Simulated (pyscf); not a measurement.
Thermochemistry of product channels of `[SH][Zn][SH]` + `[OH][SiH3]` on the singlet surface, in kJ/mol, from ωB97M-D3(BJ)/def2-TZVP energies (ideal gas, 1 atm, RRHO with modes under 100 cm⁻¹ raised to 100, one conformer, R ln 2 for chiral ones without a mode under 150 cm⁻¹). Single points on ωB97X-D3(BJ)/def2-SVP structures (PySCF, gas phase). That of `[SiH3][O][Zn][SH]` keeps one soft imaginary mode (22i cm⁻¹), so it is not a strict minimum; the mode is treated as a real one at 100 cm⁻¹.

```csv
products,ΔE,ΔH(298 K),ΔG(298 K),ΔG(600 K)
`[SiH3][SH]` + `[OH][Zn][SH]`,+90.6,+89.1,+87.3,+85.3
`[SH2]` + `[SiH3][O][Zn][SH]`,___,+31.0,+32.8,___
```

**Question.** Fill in the missing entries.

**Answer.** 
- `[SH2]` + `[SiH3][O][Zn][SH]`, ΔE: +36.3
- `[SH2]` + `[SiH3][O][Zn][SH]`, ΔG(600 K): +34.7

These are energies of the channels, which say nothing of barriers. Elements up to Kr have no core potential and no relativistic terms here.
